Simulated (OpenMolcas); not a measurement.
# CH2N (SMILES [CH]=N): a chain of runs

We compute a single-point energy (ROHF/STO-3G), then a single-point energy (FCI/STO-3G) of CH2N. 

The results are computed with OpenMolcas 26.06.

1 further run of the same task is left out (set aside as unsound or not needed).

### Step 1. The molecule

CH2N has 4 atoms, charge 0, and is taken as a doublet. As SMILES, `[CH]=N`. The C1–H3 distance was set to 2.161 Å, away from the relaxed value. At this shape a bond of the SMILES string is far longer than usual.

Bond lengths: C1–N2 1.210 Å, N2–H4 1.023 Å. Angles: C1–N2–H4 130.6°.

### Step 2. The energy at ROHF/STO-3G (run 1)

The input, struct.xyz:

```xyz
4

C      0.911764     0.642479     0.161494
N      0.773834     1.481999    -0.698366
H     -0.141410    -1.107130     0.869550
H      0.035574     1.607049    -1.394746
```

The input, step1.input:

```
&GATEWAY
BasLib=$CurrDir
Coord=struct.xyz
Basis=STO-3G
Group=NoSym
&SEWARD
&SCF
UHF
Spin=2
PrOrbitals=1 1
&RASSCF
FileOrb=$Project.UnaOrb
Spin=2
Nactel=1 0 0
Inactive=7
Ras2=1
OutOrbitals=Canonical
OrbListing=Nothing
```

The basis set STO-3G is read from a file made from the Basis Set Exchange's data (not shown).

Command:

```console
$ export MOLCAS_MEM=1860
$ pymolcas step1.input > step1.log
```

Output (excerpt; [...] marks lines left out):

```text
--- Start Module: gateway ---
[...]
--- Stop Module: gateway /rc=_RC_ALL_IS_WELL_ ---
[...]
      Basis functions           12
[...]
--- Start Module: scf ---
[...]
       Convergence after  19 Iterations
[...]
::    Total SCF energy                                -92.0890516659
[...]
      Total spin, S                                     0.5097382167
[...]
--- Stop Module: scf /rc=_RC_ALL_IS_WELL_ ---
--- Start Module: rasscf ---
[...]
      Number of active orbitals                  1
[...]
      Spin quantum number                      0.5
[...]
      Active orbitals                            1
[...]
      Number of CSFs                             1
[...]
      Number of root(s) required                 1
[...]
      Convergence after  8 iterations
[...]
      printout of CI-coefficients larger than  0.05 for root  1
      energy=     -92.088197
      conf/sym  1     Coeff  Weight
             1  u   1.00000 1.00000
      Natural orbitals and occupation numbers for root  1
      sym 1:   1.000000
      ************************************************************************************************************************
      *                                                    Final results                                                     *
[...]
::    RASSCF root number  1 Total energy:    -92.08819653
[...]
      Total electronic charge=   15.000000
      Total            charge=   -0.000000
[...]
      Dipole Moment (debye):
      Origin of the operator (angstrom)=    0.7734    1.0338   -0.2988
                   X= -1.3719E+00               Y=  3.9932E-01               Z= -1.4430E+00           Total=  2.0307E+00
      Quadrupole Moment (debye*angstrom):
[...]
--- Stop Module: rasscf /rc=_RC_ALL_IS_WELL_ ---
[...]
```

Wall time 2.2 s (1 thread of Arm Neoverse V2, shared host); peak memory 0.37 GiB.

### Step 3. A single-point energy at FCI/STO-3G (run 2)

struct.xyz is that of step 2.

The input, step2.inp:

```
&GATEWAY
  BasLib=$CurrDir
  Coord=struct.xyz
  Basis=STO-3G
  Group=NoSym

&SEWARD

&RASSCF
  FileOrb=$CurrDir/step1.RasOrb
  Spin=2
  Nactel=11 0 0
  Inactive=2
  Ras2=10
  CIRoot=3 3 1
  OrbListing=Nothing
  CIOnly
```

The basis set STO-3G is read from a file made from the Basis Set Exchange's data (not shown).

Command:

```console
$ export MOLCAS_MEM=1860
$ pymolcas step2.inp > step2.log
```

Output (excerpt; [...] marks lines left out):

```text
--- Start Module: gateway ---
[...]
--- Stop Module: gateway /rc=_RC_ALL_IS_WELL_ ---
--- Start Module: seward ---
[...]
      Basis functions           12
--- Stop Module: seward /rc=_RC_ALL_IS_WELL_ ---
--- Start Module: rasscf ---
[...]
      Number of active orbitals                 10
[...]
      Spin quantum number                      0.5
[...]
      Active orbitals                           10
[...]
      Number of CSFs                         27720
[...]
      Number of root(s) required                 3
[...]
      printout of CI-coefficients larger than  0.05 for root  1
      energy=     -92.240790
      conf/sym  1111111111     Coeff  Weight
             1  22222u0000   0.94336 0.88993
             7  2222udu000  -0.08307 0.00690
            58  22u22ud000  -0.06834 0.00467
           132  22220u2000   0.07365 0.00542
           337  22202u0200   0.12603 0.01588
           376  22ud2uud00  -0.08183 0.00670
[...]
      Natural orbitals and occupation numbers for root  1
      sym 1:   1.988679   1.975635   1.938932   1.930937   1.958134   1.000892   0.084812   0.081392   0.022559   0.018028
      Natural orbitals and occupation numbers for root  2
      sym 1:   1.988798   1.974349   1.967720   1.890740   1.422428   0.598344   1.000003   0.112932   0.027304   0.017382
      Natural orbitals and occupation numbers for root  3
      sym 1:   1.988065   1.972836   1.884976   1.971246   1.378602   0.626705   0.118407   1.022482   0.021204   0.015479
      ************************************************************************************************************************
      *                                                    Final results                                                     *
[...]
::    RASSCF root number  1 Total energy:    -92.24079024
::    RASSCF root number  2 Total energy:    -92.10030711
::    RASSCF root number  3 Total energy:    -92.02437870
[...]
      Total electronic charge=   15.000000
      Total            charge=   -0.000000
[...]
      Dipole Moment (debye):
      Origin of the operator (angstrom)=    0.7734    1.0338   -0.2988
                   X= -8.4379E-01               Y= -5.0471E-01               Z= -2.1872E-01           Total=  1.0073E+00
      Quadrupole Moment (debye*angstrom):
[...]
--- Stop Module: rasscf /rc=_RC_ALL_IS_WELL_ ---
[...]
```

Run time: 5.7 s. Hardware: 1 thread of Arm Neoverse V2, shared host; peak memory 0.37 GiB.

The roots found:

```tsv
excited state	energy (eV)
1	3.823
2	5.889
```

### Step 4. Outcome

```
                                                            quantity         value
                                    run 1, ROHF/STO-3G: total energy  -92.08820 Eh
                                   run 1, ROHF/STO-3G: dipole moment        2.03 D
                                     run 2, FCI/STO-3G: total energy  -92.24079 Eh
run 2, FCI/STO-3G: lowest excitation energy within this active space       3.82 eV
```

In words: Mulliken charges (run 1, ROHF/STO-3G) run from -0.39 on N2 to +0.24 on H4; they depend strongly on the basis. Excitation energies in a minimal basis are rough.
